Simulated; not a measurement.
**Which isomer of CH8Si2 gives these data?**

These gas-phase data were calculated for one isomer of CH8Si2 at B3LYP-D3(BJ)/6-311G** (harmonic, unscaled wavenumbers; equilibrium rotational constants with average atomic masses):

- rotational constants: 18.51, 2.86, 2.671 GHz
- all wavenumbers above 1500 cm⁻¹: 3075, 3029, 2231, 2230, 2224, 2223, 2223, 2219
- dipole moment: 0.85 D (PBE0/def2-TZVPD)

Candidates:

(1) `C[SiH2][SiH3]`, a singlet
(2) `[SiH3]C[SiH3]`, a singlet

Problem. Which structure fits?

Solution. Candidate (2). 6 modes lie between 2000 and 2380 cm⁻¹, one for each Si–H bond, while (1) has 5.

The same quantities for all candidates:

|  | rotational constants (GHz) | wavenumbers above 1500 cm⁻¹ | dipole (D) | E above the lowest, B3LYP-D3(BJ)/6-311G** (kcal/mol) |
| --- | --- | --- | --- | --- |
| (1) | 13.11, 3.16, 2.751 | 3106, 3105, 3031, 2220, 2217, 2208, 2203, 2199 | 0.88 | 0.0 |
| (2) | 18.51, 2.86, 2.671 | 3075, 3029, 2231, 2230, 2224, 2223, 2223, 2219 | 0.85 | 1.1 |

Harmonic stretches to hydrogen usually lie a few per cent above observed fundamentals. Programs: an electronic-structure code.

Run times: 6 timed runs behind this (inputs of 11 atoms) took 5.4 to 93 s of wall time each (median 11 s), on 2 threads of Arm Neoverse V1. Launch command: `dft run input.yaml --threads 2 --pin off --max-ram 4350MiB --events-out events.jsonl --progress --plain --runs-dir runs`. The hosts were shared, and the program was a development build.
